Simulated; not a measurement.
Born–Oppenheimer molecular dynamics of C$_{2}$HClFN (6 atoms, charge 0, multiplicity 1). It starts from a relaxed structure.

Computed with UKS CAM-B3LYP/STO-3G.

* ensemble: NVE (velocity Verlet)
* time step: 0.25 fs
* steps asked: 150
* starting velocities drawn for: 1000 K
* seed: 529524

Frames 2.5 fs apart, positions in Å, forces in eV/Å.

Velocities at 0.0 fs (Å/ps):

```
F 0.31 -4.07 -1.83
C 13.19 14.15 6.02
C -4.77 11.17 0.67
Cl 0.15 -2.51 -2.67
N -8.03 -8.62 3.45
H 0.03 -17.21 0.97
```

```xyz
6
Properties=species:S:1:pos:R:3:forces:R:3 time_fs=0.0 energy_less_start_eV=0.000 T=1000
F 0.046 0.232 2.092 0.00 0.00 -0.01
C -0.011 0.161 0.764 0.01 -0.01 -0.02
C -0.542 -0.159 -0.379 -0.01 0.02 0.02
Cl -1.795 -0.830 -1.399 0.00 0.00 0.00
N 0.796 0.651 -0.492 -0.01 -0.01 0.00
H 1.547 -0.120 -0.633 0.01 0.00 0.01
6
Properties=species:S:1:pos:R:3:forces:R:3 time_fs=2.5 energy_less_start_eV=0.100 T=806
F 0.047 0.222 2.088 0.26 0.18 1.14
C 0.021 0.196 0.777 -2.01 -1.10 -2.17
C -0.554 -0.131 -0.375 -0.02 -0.09 1.75
Cl -1.795 -0.836 -1.406 0.23 0.17 0.21
N 0.778 0.630 -0.484 1.99 0.30 -0.96
H 1.541 -0.155 -0.630 -0.45 0.54 0.03
6
Properties=species:S:1:pos:R:3:forces:R:3 time_fs=5.0 energy_less_start_eV=0.235 T=545
F 0.049 0.213 2.088 0.43 0.27 1.45
C 0.042 0.225 0.780 -3.17 -1.64 -2.12
C -0.566 -0.104 -0.364 -0.49 -0.47 1.93
Cl -1.794 -0.842 -1.412 0.51 0.39 0.50
N 0.767 0.610 -0.480 2.68 1.46 -1.66
H 1.513 -0.164 -0.625 0.04 -0.01 -0.10
6
Properties=species:S:1:pos:R:3:forces:R:3 time_fs=7.5 energy_less_start_eV=0.284 T=450
F 0.052 0.204 2.091 0.52 0.33 0.82
C 0.048 0.246 0.773 -3.12 -1.57 -0.12
C -0.581 -0.079 -0.344 -1.14 -0.94 0.56
Cl -1.792 -0.847 -1.417 0.77 0.60 0.84
N 0.768 0.596 -0.483 2.43 2.25 -1.91
H 1.488 -0.174 -0.627 0.55 -0.68 -0.19
6
Properties=species:S:1:pos:R:3:forces:R:3 time_fs=10.0 energy_less_start_eV=0.238 T=540
F 0.057 0.196 2.098 0.50 0.36 0.03
C 0.039 0.259 0.766 -2.03 -1.09 1.97
C -0.601 -0.059 -0.320 -1.41 -1.18 -1.47
Cl -1.789 -0.851 -1.421 0.86 0.73 1.11
N 0.779 0.592 -0.494 2.17 1.28 -1.64
H 1.489 -0.217 -0.638 -0.08 -0.10 0.00
6
Properties=species:S:1:pos:R:3:forces:R:3 time_fs=12.5 energy_less_start_eV=0.193 T=628
F 0.063 0.190 2.104 0.40 0.35 -0.30
C 0.020 0.267 0.768 -0.78 -0.62 2.20
C -0.628 -0.044 -0.304 -0.72 -0.91 -2.58
Cl -1.785 -0.854 -1.423 0.72 0.72 1.16
N 0.799 0.592 -0.512 0.97 -0.04 -0.65
H 1.486 -0.266 -0.649 -0.58 0.50 0.17
6
Properties=species:S:1:pos:R:3:forces:R:3 time_fs=15.0 energy_less_start_eV=0.185 T=642
F 0.071 0.184 2.110 0.26 0.31 -0.11
C -0.004 0.272 0.780 -0.18 -0.44 0.38
C -0.658 -0.034 -0.301 0.88 -0.15 -2.01
Cl -1.779 -0.856 -1.424 0.38 0.55 0.95
N 0.823 0.593 -0.533 -1.20 -0.33 0.68
H 1.454 -0.291 -0.652 -0.15 0.07 0.11
6
Properties=species:S:1:pos:R:3:forces:R:3 time_fs=17.5 energy_less_start_eV=0.284 T=451
F 0.079 0.180 2.116 0.13 0.25 0.14
C -0.028 0.274 0.793 -0.02 -0.41 -1.72
C -0.684 -0.024 -0.307 2.43 0.63 -0.72
Cl -1.773 -0.857 -1.422 -0.03 0.30 0.61
N 0.842 0.593 -0.551 -2.89 -0.28 1.69
H 1.413 -0.313 -0.648 0.37 -0.48 0.00
6
Properties=species:S:1:pos:R:3:forces:R:3 time_fs=20.0 energy_less_start_eV=0.364 T=297
F 0.088 0.176 2.122 -0.03 0.22 -0.08
C -0.053 0.275 0.799 0.29 -0.29 -2.28
C -0.698 -0.012 -0.317 3.02 0.96 -0.02
Cl -1.766 -0.858 -1.420 -0.33 0.10 0.32
N 0.850 0.591 -0.561 -3.06 -1.20 2.07
H 1.390 -0.356 -0.643 0.11 0.22 0.00
6
Properties=species:S:1:pos:R:3:forces:R:3 time_fs=22.5 energy_less_start_eV=0.351 T=322
F 0.096 0.173 2.127 -0.25 0.23 -0.83
C -0.076 0.274 0.794 0.99 -0.05 -0.98
C -0.697 0.005 -0.327 2.45 0.66 -0.42
Cl -1.761 -0.858 -1.417 -0.42 0.07 0.21
N 0.844 0.584 -0.563 -2.65 -1.67 2.02
H 1.374 -0.388 -0.639 -0.11 0.77 0.00
6
Properties=species:S:1:pos:R:3:forces:R:3 time_fs=25.0 energy_less_start_eV=0.270 T=477
F 0.104 0.171 2.130 -0.47 0.25 -1.59
C -0.094 0.273 0.784 1.73 0.18 1.04
C -0.684 0.025 -0.340 1.13 -0.06 -1.32
Cl -1.756 -0.858 -1.413 -0.36 0.15 0.22
N 0.826 0.570 -0.557 -2.21 -0.64 1.70
H 1.354 -0.380 -0.635 0.18 0.11 -0.04
6
Properties=species:S:1:pos:R:3:forces:R:3 time_fs=27.5 energy_less_start_eV=0.211 T=593
F 0.110 0.170 2.127 -0.59 0.25 -1.84
C -0.103 0.272 0.779 1.76 0.19 1.97
C -0.666 0.045 -0.359 -0.24 -0.75 -1.33
Cl -1.752 -0.858 -1.410 -0.29 0.24 0.19
N 0.800 0.554 -0.543 -1.06 0.59 1.09
H 1.345 -0.365 -0.633 0.41 -0.51 -0.07
```

Of the whole run (38 fs, mean temperature of the second half 384 K): The conserved energy stayed within 0.047 meV per atom of its start (net change 0.038 meV per atom), so the integration is sound. A run of 0.037 ps of so small a system gives no equilibrium averages. Limits of this set-up: minimal basis.

Time of the run: 4.2 min on 1 thread of Arm Neoverse V2, on a shared host, peak memory 0.12 GiB.
